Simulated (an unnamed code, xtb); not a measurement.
# Isomers of C3H2P− in order of energy

10 gas-phase structures of C3H2P−, found in a search over its isomers (lower ones may exist). Each was relaxed with GFN2-xTB; where two conformers were screened, the lower at r2SCAN-D4/def2-SVPD is listed:

A. `[C-]#CP=C`, a singlet
B. the triplet with the links of `[P-]=C1[C]C1`
C. a singlet given by its coordinates
D. `[P-]=C1C=C1`, a singlet
E. `[H]/[C-]=C\C#P`, a singlet
F. `[C]=C1C[P-]1`, a singlet
G. `C=C=C=[P-]`, a singlet
H. `C#CC=[P-]`, a singlet
I. a singlet given by its coordinates
J. `[H]/P=C\C#[C-]`, a singlet

I (Å):

```yaml
atoms:
  - { symbol: C, position_ang: [-2.0643, -1.2205, -1.4215] }
  - { symbol: C, position_ang: [-2.2027, -0.6332, -0.1278] }
  - { symbol: C, position_ang: [-1.7339, 0.0479, 0.9136] }
  - { symbol: P, position_ang: [-3.6571, -1.4623, -0.7481] }
  - { symbol: H, position_ang: [-0.7134, 0.4157, 0.9181] }
  - { symbol: H, position_ang: [-2.3246, 0.2697, 1.7943] }
```

Close contacts (Å): C1–C2 1.43, C1–P4 1.75, C2–C3 1.33, C2–P4 1.79, C3–H5 1.08, C3–H6 1.08.

C (Å):

| atom | x (Å) | y (Å) | z (Å) |
| --- | --- | --- | --- |
| C | -3.6580 | -0.9939 | -0.7559 |
| C | -2.6806 | -0.5876 | -0.1323 |
| C | -1.5025 | -0.6752 | 0.5472 |
| P | -0.6986 | 0.6381 | 1.1938 |
| H | -4.5722 | -0.9035 | -1.2781 |
| H | 0.4056 | -0.0763 | 1.7486 |

Close contacts (Å): C1–C2 1.23, C2–C3 1.36, C3–P4 1.67, C1–H5 1.06, P4–H6 1.43.

Task: Which do you expect lowest at r2SCAN-D4/def2-SVPD, and how would the others follow?

Result: Calculated order at r2SCAN-D4/def2-SVPD: G (0.0), J (64.2), A (72.4), I (74.3), H (79.6), E (84.9), C (106.5), B (177.4), F (182.4), D (183.6) kJ/mol. Less than 1 kcal/mol parts A and I; F and D, so the order within those pairs means little.

Energies above the lowest of each column, in kJ/mol; the last columns are at B3LYP-D3(BJ)/def2-SVPD geometries and were run for some of them only (a dash: not run or not comparable):

```
structure  GFN2-xTB  HF/STO-3G  r2SCAN-D4/def2-SVPD  B3LYP-D3(BJ)/def2-SVPD  CCSD(T)/def2-SVPD + ΔMP2/def2-TZVPPD
        G       0.0        0.0                  0.0                     0.0                                   0.0
        J     104.3       13.5                 64.2                    57.2                                  56.4
        A     157.1       37.2                 72.4                    65.6                                     –
        I      65.1       41.2                 74.3                    80.8                                     –
        H      29.3       74.6                 79.6                    68.0                                     –
        E     106.8       99.0                 84.9                       –                                     –
        C      75.3      105.7                106.5                       –                                     –
        B         –       24.0                177.4                       –                                     –
        F     154.9       97.9                182.4                       –                                     –
        D     124.3      277.2                183.6                       –                                     –
```

Every level run on G puts it lowest or level with the lowest. Some further structures that were screened fall inside this span and aren't listed. Frequencies (B3LYP-D3(BJ)/def2-SVPD) were run for G, J alone. GFN2-xTB has no spin polarisation and isn't compared across spin states. Open shells are spin-unrestricted, some with notable spin contamination. Large T1 diagnostics make some coupled-cluster values less sure. ΔMP2 is the change of the MP2 energy from the smaller to the larger basis.

Over these structures GFN2-xTB departs from r2SCAN-D4/def2-SVPD by 35.6 kJ/mol on average once a common shift is removed. The r2SCAN-D4/def2-SVPD energy: about 3.6 s on a shared host (unnamed code).

Hardware used for the timed runs behind this: one thread of Intel Xeon at 2.5 GHz (Skylake/Cascade Lake). The machines were shared with other jobs. The unnamed code was a development build.
